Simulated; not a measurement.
Total energies of C₅⁺ (the lowest doublet isomer of a short search) from the program at PBE-D4/def2-TZVP, gas phase (1 Eh = 27.2114 eV = 2625.5 kJ/mol). The reference geometry is relaxed at PBE-D4/def2-SVP.

```xyz
5

C     0.001   -0.001   -0.001
C     1.851    0.138    1.802
C     0.931    0.069    0.907
C    -0.931   -0.069   -0.906
C    -1.851   -0.137   -1.801
```

| state | geometry | energy (Eh) |
| --- | --- | --- |
| charge 1 doublet | reference | -189.63651 |
| charge 0 singlet | reference | -190.03862 |
| charge 1 quartet | relaxed at PBE-D4/def2-SVP | -189.59119 |

(1) Work out the vertical electron affinity, to the singlet.

(2) Which of the charge 1 states is lowest, and how far above it are the others?

(1) E(charge 1 doublet) − E(charge 0 singlet) = -189.63651 − (-190.03862) = 0.40211 Eh = 10.94 eV.

(2) The doublet. quartet: -189.59119 − (-189.63651) = 0.04532 Eh = 119.0 kJ/mol.

At PBE-D4/def2-TZVP the gap within one spin of the charge 1 doublet nearly closes, so an electron or hole may be smeared out by delocalisation error. 

The structure comes from a short search, and lower isomers may exist.

Cost: 3 timed runs behind this (PBE-D4/def2-TZVP single point; inputs of 5 atoms) took 0.65 to 4.7 s of wall time each, on 4 threads of Arm Neoverse V2. Launch command: `dft run in.yaml --threads 4 --pin off --events-out ev --progress --plain --max-ram 3916MiB`. The hosts were shared, and the program was a development build.
